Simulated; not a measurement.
A nudged elastic band was laid between two geometries of CH₂LiN (5 atoms, charge 0, multiplicity 1).

Level of theory: RKS B3LYP-D4/def2-TZVP.

* movable images: 7
* climbing image: yes
* spring: 5.0 eV/Å²
* optimiser: quadratic models (default)
* start path: through a guess of the saddle point
* force threshold: 0.05 eV/Å
* iteration limit: 60
* end points: relaxed

Image 0:

```xyz
5
Properties=species:S:1:pos:R:3
Li -2.228 0.391 -0.664
N -0.618 0.109 -0.184
C 0.559 -0.098 0.167
H 0.977 -1.109 0.364
H 1.310 0.707 0.318
```

Image 8:

```xyz
5
Properties=species:S:1:pos:R:3
Li -1.396 -0.156 -0.385
N 0.130 0.636 -0.012
C 0.653 -0.529 0.227
H -0.184 -1.342 0.052
H 0.796 1.391 0.118
```

(1) Which bonds break or form, and what moves?

(2) What energy profile does the band end with?

(3) What is the geometry of the highest image?

The band took 13 iterations and roughly 2.7 core-minutes.

## Answers

(1) Bonds broken: C3–H5. Bonds formed: Li1–C3, Li1–H4, N2–H5.

(2) The run converged. The highest image is number 3 of 0 to 8, 3.28 eV above the first end and 2.35 eV above the last; the last end lies 0.93 eV above the first. Neighbouring images differ by up to 1.7 eV, so the band resolves the path poorly. A vibrational analysis at the climbing image gives one clearly imaginary mode, 2011i cm⁻¹: a first-order saddle point. The orbitals stay closed-shell, which can raise the energy where a bond breaks towards radicals; this wasn't checked here.

```csv
image,path coordinate (Å),energy (eV),C3–H5 (Å),Li1–C3 (Å),Li1–H4 (Å)
0,0.00,0.00,1.11,2.95,3.68
1,0.42,0.13,1.10,2.89,3.77
2,0.83,1.56,1.10,2.91,3.73
3,1.25,3.28,1.24,3.04,3.71
4,1.68,2.07,1.64,3.14,3.62
5,2.11,1.57,1.87,3.04,3.24
6,2.54,1.39,1.91,2.81,2.79
7,2.97,1.14,1.93,2.50,2.29
8,3.41,0.93,1.93,2.17,1.75
```

(3) 
```xyz
5
Properties=species:S:1:pos:R:3
Li -1.965 0.617 -0.591
N -0.385 0.108 -0.112
C 0.818 -0.274 0.252
H 1.009 -1.367 0.402
H 0.523 0.916 0.049
```

The run took 86 s on 2 threads of Arm Neoverse V2 (shared host), peak memory 0.13 GiB.
